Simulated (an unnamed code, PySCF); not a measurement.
Gas-phase enthalpy of formation at 298 K, by the atomisation route, of C=CCC#N (SMILES; C4H5N). Geometries: B3LYP-D3(BJ)/def2-TZVP minima from the unnamed code, one conformer each, not searched for the lowest. Correlated levels leave the core frozen unless marked. Open shells are spin-unrestricted. No spin-orbit coupling. Non-relativistic. CBS marks a two-point X^-3 extrapolation of the correlation energy; Hartree-Fock from the larger set. The bracket is a focal-point correction in the basis named. Thermal terms are rigid-rotor harmonic-oscillator values from B3LYP-D3(BJ) frequencies (PySCF) at 298.15 K and 1 atm. 1 Eh = 627.5095 kcal/mol.

```csv
species,count,"E, RI-MP2/CBS(aug-cc-pVTZ,aug-cc-pVQZ)+[CCSD(T)-MP2]/aug-cc-pVTZ (unnamed code) (Eh)","E, PBE/def2-TZVPD (unnamed code) (Eh)",measured ΔHf at 0 K (kcal/mol),H(298) - H(0) of the element (kcal/mol)
C=CCC#N,1,-209.87699,-209.94734,-,-
C atom,4,-37.79159,-37.79605,169.98,0.25
H atom,5,-0.49995,-0.49962,51.63,1.01
N atom,1,-54.53190,-54.53224,112.53,1.04
```

Molecule: zero-point energy 49.61, H(298) - H(0) 4.00 kcal/mol. The route leaves out scalar relativity and anharmonic zero-point terms, the atoms' spin-orbit terms, and in the frozen-core level the core correlation. Atomic data: G2/97 table in ASE.

Question: Work out De, D0 and ΔHf at 0 and 298 K at both levels, and their errors against the measured value.

Answer: 
The atoms' values sum to 1050.60 (0 K) and 7.09 (thermal), in kcal/mol.
- RI-MP2/CBS(aug-cc-pVTZ,aug-cc-pVQZ)+[CCSD(T)-MP2]/aug-cc-pVTZ: De = 1053.58; D0 = 1053.58 - 49.61 = 1003.97; ΔHf(0 K) = 1050.60 - 1003.97 = 46.63; ΔHf(298 K) = 46.63 + 4.00 - 7.09 = 43.54; error +5.3.
- PBE/def2-TZVPD: De = 1087.35; D0 = 1087.35 - 49.61 = 1037.74; ΔHf(0 K) = 1050.60 - 1037.74 = 12.86; ΔHf(298 K) = 12.86 + 4.00 - 7.09 = 9.77; error -28.4.
Measured: 38.2 kcal/mol (CRC Handbook, as tabulated in the package chemicals). This is an older compilation, not checked against later work.
